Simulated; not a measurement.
**Worked example: the enthalpy of C4H9Cl + CH5N → C4H11N + CH3Cl**

Species: C4H9Cl (2-chloro-2-methylpropane) `CC(C)(C)Cl`, singlet; CH5N (methylamine) `CN`, singlet; C4H11N `CC(C)(C)N`, singlet; CH3Cl `CCl`, singlet. The partners trade Cl for NH2; both sit on C, so the bond types are kept.

Shapes, held fixed at every level: PBE0-D4/def2-TZVP. Flexible molecules stand in one conformer, not always the lowest. Programs: an electronic-structure code. The zero-point and thermal terms to 298 K, harmonic and unscaled (PBE0-D4/def2-TZVP), stand in the table.

At PBE0-D4/def2-TZVPP; 1 Eh = 2625.50 kJ/mol:

| species | energy (Eh) | H(298 K) − E (kJ/mol) | tabulated ΔfH (kJ/mol) |
| --- | --- | --- | --- |
| C4H9Cl | -617.792377 | 341.1 | -182.2 |
| CH5N | -95.781703 | 180.0 | -20.9 |
| C4H11N | -213.635335 | 410.4 | -121.0 |
| CH3Cl | -499.937634 | 109.7 | -82.6 |

**Question.** Work out the reaction enthalpy at 298 K from the calculation and from the table of heats.

**Answer.** 
1. Electronic: (-213.635335) + (-499.937634) − [(-617.792377) + (-95.781703)] = 0.001111 Eh = +2.9 kJ/mol.
2. Zero-point and thermal: (410.4) + (109.7) − [(341.1) + (180.0)] = -1.0 kJ/mol.
3. Computed ΔH = +1.9 kJ/mol.
4. From the heats of formation (Active Thermochemical Tables, CRC Handbook of Chemistry and Physics): (-121.0) + (-82.6) − [(-182.2) + (-20.9)] = -0.5 kJ/mol.
5. Computed less tabulated: +2.4 kJ/mol. Tabulated heats carry uncertainties of their own.

Wall times with 5 to 16 atoms in the input: PBE0-D4/def2-TZVPP single point (4 runs), 1.1 to 6.5 s each; PBE0-D4/def2-TZVP vibrational analysis (4 runs), 16 s to 5.1 min each. They ran on 2 to 4 threads of Intel Xeon 6975P-C (where recorded). Each time covers all that its run computed. Some hosts were shared, and the program was a development build.
